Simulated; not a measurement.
Two isomers of C5H8O: A = `C=CCOC=C`, B = `C=C=C(C)OC`.

Calculated with an electronic-structure code (gas phase, PBE0-D4/def2-TZVP geometries, no zero-point term in ΔE). CBS: MP2 limit from def2 TZ/QZ plus the TZ coupled-cluster correction, frozen cores. Functionals use def2-TZVPP. B3LYP here is the variant with VWN-RPA as its local correlation; programs differ in this. Each species was taken in one conformer, which may not be the lowest.

(1) Which is lower in electronic energy at CCSD(T)/CBS, and by how much? (An estimate is asked.)

(2) Give E(B) − E(A) in kJ/mol with ωB97M-V, PBE0-D4, CCSD/def2-TZVPP, MP2/def2-TZVPP, B3LYP-D4, r2SCAN-D4, B3LYP. (Best estimate.)

Largest T1 diagnostic: 0.012.

Results:

(1) The program gave: A, by 63.7 kJ/mol.

(2) The calculation gave: ωB97M-V 59.4, PBE0-D4 54.7, CCSD/def2-TZVPP 63.0, MP2/def2-TZVPP 61.7, B3LYP-D4 54.9, r2SCAN-D4 53.8, B3LYP 55.5. None reverses the order clearly.

In def2-TZVPP, CCSD(T) changes the Hartree–Fock value by −7.9 kJ/mol (the triples alone add −1.0 kJ/mol) and MP2 changes it by −8.3 kJ/mol. From PBE to PBE0 (25 % exact exchange), in def2-TZVPP and without D4, E(B) − E(A) moves by +4.7 kJ/mol.

Wall-clock times of runs on species here (14 atoms): PBE0-D4/def2-TZVPP single point (2 runs), 2.3 to 3.8 s each; CCSD(T)/def2-TZVPP single point (2 runs), 6.7 to 9.2 min each. They ran on 4 threads of Intel Xeon Platinum 8488C or Intel Xeon Platinum 8581C. The hosts were shared with other jobs. The program was a development build.
